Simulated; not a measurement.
# Relaxing VBr

Computed with DFT PBE, scalar-relativistic, plane waves, PAW. Cutoff 420 eV, Γ-centred k mesh, Gaussian smearing, collinear spin, first started from parallel moments.

VBr was placed on the tenorite structure type (C2/c, No. 15), with V in place of Cu, Br in place of O, at a guessed volume.

```
V Br
1.0
     2.99584   -2.18920    0.00000
     2.99584    2.18920    0.00000
    -1.08741    0.00000    6.47034
V Br
2 2
Direct
  0.00000 0.50000 0.00000
  0.50000 0.00000 0.50000
  0.58160 0.41840 0.25000
  0.41840 0.58160 0.75000
```

Cell and atoms relax at zero pressure; the relaxation can't lower the symmetry of the start. After a coarse first stage the cell is made exact in the group found at 0.06 Å.

Energies over the elements count from the elements' standard structures at the same level, with no empirical corrections.

(1) Which crystal results?

(2) What are its volume, energy, gap and moment?

## Answers

(1) It ends in P4_2/mmc (No. 131). Conventional cell: a = 3.769 Å, c = 7.306 Å. Around V lie 4 Br at 2.62 Å; Br has 4 V at 2.62 Å.

Space group P4_2/mmc (No. 131). a = 3.769 Å, b = 3.769 Å, c = 7.306 Å, α = 90.00°, β = 90.00°, γ = 90.00°
```csv
atom,site,symmetry,x,y,z
V,2c,mmm.,0.0000,0.5000,0.0000
Br,2f,-4m2,0.5000,0.5000,0.2500
```

(2) The volume per atom is 25.95 Å³ and the density is 4.19 g/cm³. The energy over the elements is 0.25 eV/atom, the gap on the 12×12×6 mesh is 0 eV (a metal) and the net moment per atom is 1.94 μB. The largest site moment is 2.90 μB.

The final run used a 12×12×6 mesh on its 4-atom cell and 0.10 eV smearing. The k mesh leaves about 4 meV/atom of noise in metals. A structure relaxed within its symmetry needn't be a true minimum.

Cost: 3 runs of about 6.1 core-minutes in all, on Arm Neoverse V1 (shared hosts).